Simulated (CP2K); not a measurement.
# AM1 run of OH (SMILES [OH])

Aim: the vertical doublet–quartet gap of OH at AM1, from 2 runs. 

Program for the calculation: CP2K 2026.2.

4 further runs of the same task are left out: 2 that didn't finish, 2 set aside as unsound or not needed.

### Step 1. The molecule

OH: 2 atoms, total charge 0, spin state doublet. SMILES: `[OH]`. Geometry: relaxed at PBE0-D4/def2-TZVP.

Bond lengths: O1–H2 0.973 Å.

### Step 2. A single-point energy at AM1

job.inp reads:

```
&GLOBAL
  PROJECT job
  RUN_TYPE ENERGY
  PRINT_LEVEL MEDIUM
&END GLOBAL
&FORCE_EVAL
  METHOD Quickstep
  &DFT
    CHARGE 0
    MULTIPLICITY 2
    UKS T
    # Quickstep
    &QS
      METHOD AM1
      EPS_DEFAULT 1.0E-10
      &SE
        &COULOMB
          CUTOFF [angstrom] 50
          RC_RANGE [angstrom] 0
        &END COULOMB
        &EXCHANGE
          CUTOFF [angstrom] 50
          RC_RANGE [angstrom] 0
        &END EXCHANGE
      &END SE
    &END QS
    &POISSON
      PERIODIC NONE
      POISSON_SOLVER ANALYTIC
    &END POISSON
    # SCF settings
    &SCF
      SCF_GUESS ATOMIC
      EPS_SCF 1.0E-07
      MAX_SCF 80
      ADDED_MOS 2
      &DIAGONALIZATION
        ALGORITHM STANDARD
      &END DIAGONALIZATION
      &MIXING
        METHOD DIRECT_P_MIXING
        ALPHA 0.4
      &END MIXING
    &END SCF
    # extra output
    &PRINT
      &MOMENTS
        PERIODIC F
        REFERENCE COM
        MAX_MOMENT 1
      &END MOMENTS
      &MO ON
        ENERGIES T
        OCCUPATION_NUMBERS T
        NDIGITS 6
        &EACH
          QS_SCF 0
        &END EACH
        ADD_LAST NUMERIC
      &END MO
      &HIRSHFELD OFF
      &END HIRSHFELD
    &END PRINT
  &END DFT
  &SUBSYS
    &CELL
      ABC [angstrom] 10.8 10.3 10.4
      PERIODIC NONE
    &END CELL
    &COORD
      UNIT bohr
      O      0.7858993    -0.2516170     0.4054407
      H     -0.7858993     0.2516170    -0.4054407
    &END COORD
    &TOPOLOGY
      &CENTER_COORDINATES
      &END CENTER_COORDINATES
    &END TOPOLOGY
  &END SUBSYS
&END FORCE_EVAL
```

Started as:

```bash
OMP_NUM_THREADS=1 cp2k.psmp -i job.inp -o job.out
```

The program printed:

```text
CP2K| version string:                                       CP2K version 2026.2
[...]
 GLOBAL| Method name                                                        CP2K
[...]
 GLOBAL| Run type                                                         ENERGY
[...]
 *** WARNING in qs_environment.F:2210 :: More added MOs requested than     ***
 *** available. The full set of unoccupied MOs will be used. Use           ***
 *** 'ADDED_MOS -1' to always use all available MOs and to get rid of this ***
[...]
                             - Atoms:                                          2
[...]
                             - Spherical basis functions:                      5
[...]
 Number of electrons:                                                          4
[...]
     1 P_Mix/Diag. 0.40E+00    0.0     0.44129595       -10.9408827904 -1.09E+01
[...]
    15 DIIS/Diag.  0.44E-07    0.0     0.00000002       -12.2116934249  0.00E+00
  *** SCF run converged in    15 steps ***
  Core-core repulsion energy [eV]:                             67.81735462387593
  Core Hamiltonian energy [eV]:                              -545.79051396435659
  Two-electron integral energy [eV]:                          291.35216403282550
  Electronic energy [eV]:                                    -400.11443194794390
  Total energy [eV]:                                         -332.29707732406797
  Atomic reference energy [eV]:                               332.33802585983796
  Heat of formation [kcal/mol]:                                 0.94429574258619
[...]
 SE_DIPOLE| Moment [Debye]          1.22094668      -0.39090369       0.62987901
 SE_DIPOLE| Derivative [a.u.]       0.00000000       0.00000000       0.00000000
 ENERGY| Total FORCE_EVAL ( QS ) energy [hartree]            -12.211693424919456
[...]
```

It took 0.29 s on 1 thread of Arm Neoverse V1, shared host.

### Step 3. The quartet at the same level

molecule.inp reads:

```
&GLOBAL
    PROJECT molecule
    RUN_TYPE ENERGY
    PRINT_LEVEL MEDIUM
&END

&FORCE_EVAL
    METHOD Quickstep
    &DFT
        CHARGE 0
        MULTIPLICITY 4
        LSD T
        &QS
            METHOD AM1
            EPS_DEFAULT 1.0E-10
            &SE
                &COULOMB
                    CUTOFF [angstrom] 50
                    RC_RANGE [angstrom] 0
                &END
                &EXCHANGE
                    CUTOFF [angstrom] 50
                    RC_RANGE [angstrom] 0
                &END
            &END
        &END
        &POISSON
            PERIODIC NONE
            POISSON_SOLVER ANALYTIC
        &END
        ! self-consistent field
        &SCF
            SCF_GUESS ATOMIC
            EPS_SCF 1.0E-07
            MAX_SCF 80
            ADDED_MOS 2
            &DIAGONALIZATION
                ALGORITHM STANDARD
            &END
            &MIXING
                METHOD DIRECT_P_MIXING
                ALPHA 0.4
            &END
        &END
        &PRINT
            &MOMENTS
                PERIODIC F
                REFERENCE COM
                MAX_MOMENT 1
            &END
            &MO ON
                ENERGIES T
                OCCUPATION_NUMBERS T
                NDIGITS 6
                &EACH
                    QS_SCF 0
                &END
                ADD_LAST NUMERIC
            &END
            &HIRSHFELD OFF
            &END
        &END
    &END
    &SUBSYS
        ! vacuum box
        &CELL
            ABC [angstrom] 10.8 10.3 10.4
            PERIODIC NONE
        &END
        &COORD
            UNIT bohr
            O      0.7858993    -0.2516170     0.4054407
            H     -0.7858993     0.2516170    -0.4054407
        &END
        &TOPOLOGY
            &CENTER_COORDINATES
            &END
        &END
    &END
&END
```

Started as:

```bash
OMP_NUM_THREADS=1 cp2k.psmp -i molecule.inp -o molecule.out
```

The program printed:

```text
CP2K| version string:                                       CP2K version 2026.2
[...]
 GLOBAL| Method name                                                        CP2K
[...]
 GLOBAL| Run type                                                         ENERGY
[...]
 *** WARNING in qs_environment.F:2210 :: More added MOs requested than     ***
 *** available. The full set of unoccupied MOs will be used. Use           ***
 *** 'ADDED_MOS -1' to always use all available MOs and to get rid of this ***
[...]
                             - Atoms:                                          2
[...]
                             - Spherical basis functions:                      5
[...]
 Number of electrons:                                                          5
[...]
     1 P_Mix/Diag. 0.40E+00    0.0     0.69406817       -10.9408827904 -1.09E+01
[...]
    11 DIIS/Diag.  0.14E-10    0.0     1.1897E-11       -11.9969895223 -3.55E-13
  *** SCF run converged in    11 steps ***
  Core-core repulsion energy [eV]:                             67.81735462387593
  Core Hamiltonian energy [eV]:                              -502.62780918608723
  Two-electron integral energy [eV]:                          216.71153509772085
  Electronic energy [eV]:                                    -394.27204163722678
  Total energy [eV]:                                         -326.45468701335085
  Atomic reference energy [eV]:                               332.33802585983796
  Heat of formation [kcal/mol]:                               135.67302763003335
[...]
 SE_DIPOLE| Moment [Debye]         -1.14604086       0.36692152      -0.59123556
 SE_DIPOLE| Derivative [a.u.]       0.00000000       0.00000000       0.00000000
 ENERGY| Total FORCE_EVAL ( QS ) energy [hartree]            -11.996989522261840
[...]
```

Run time: 0.28 s. Hardware: 1 thread of Arm Neoverse V1, shared host.

### Step 4. Outcome

Level: AM1.

| quantity | value |
| --- | --- |
| doublet: total energy | -12.21169 Eh |
| doublet: dipole moment | 1.43 D |
| doublet: HOMO energy (highest over α and β) | -12.59 eV |
| doublet: LUMO energy (lowest over α and β) | -0.38 eV |
| doublet: heat of formation | 0.9 kcal/mol |
| quartet: total energy | -11.99699 Eh |
| quartet: dipole moment | 1.34 D |
| quartet: HOMO energy (highest over α and β) | -6.53 eV |
| quartet: LUMO energy (lowest over α and β) | -1.33 eV |
| quartet: heat of formation | 135.7 kcal/mol |
| vertical energy of the quartet above the doublet | 5.842 eV |

**Reading.** At this shape the quartet lies 5.84 eV (564 kJ/mol) above the doublet.
